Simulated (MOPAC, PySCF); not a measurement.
CHF3, SMILES `FC(F)F`, neutral singlet in the gas phase. 

Z-matrix (Å, degrees):
```
C
F 1 1.3401
F 1 1.3401 2 108.50
F 1 1.3401 2 108.50 3 -117.70
H 1 1.0902 2 110.43 3 121.15
```
Charge 0, spin multiplicity 1.

All levels are single points at this geometry (B3LYP-D3(BJ)/def2-TZVP); Pople sets use spherical d functions. Orbital energies aren't observables, and empty levels follow the basis.

```json
[
 {"level": "B3LYP-D3(BJ)/def2-TZVP in PySCF", "HOMO (eV)": "-11.16", "LUMO (eV)": "1.51", "gap (eV)": "12.67", "dipole (D)": "1.60", "vertical IE, Delta-SCF (eV)": "–"},
 {"level": "B3LYP/3-21G in PySCF", "HOMO (eV)": "-10.23", "LUMO (eV)": "3.65", "gap (eV)": "13.89", "dipole (D)": "1.54", "vertical IE, Delta-SCF (eV)": "–"},
 {"level": "B3LYP/6-311+G** in PySCF", "HOMO (eV)": "-11.33", "LUMO (eV)": "0.13", "gap (eV)": "11.46", "dipole (D)": "1.76", "vertical IE, Delta-SCF (eV)": "–"},
 {"level": "BP86/6-31G* in PySCF", "HOMO (eV)": "-8.98", "LUMO (eV)": "2.62", "gap (eV)": "11.60", "dipole (D)": "1.30", "vertical IE, Delta-SCF (eV)": "–"},
 {"level": "SVWN5/6-31G* in PySCF", "HOMO (eV)": "-8.98", "LUMO (eV)": "2.50", "gap (eV)": "11.48", "dipole (D)": "1.32", "vertical IE, Delta-SCF (eV)": "13.45"},
 {"level": "AM1 in MOPAC", "HOMO (eV)": "-13.11", "LUMO (eV)": "2.03", "gap (eV)": "15.14", "dipole (D)": "1.70", "vertical IE, Delta-SCF (eV)": "–"}
]
```
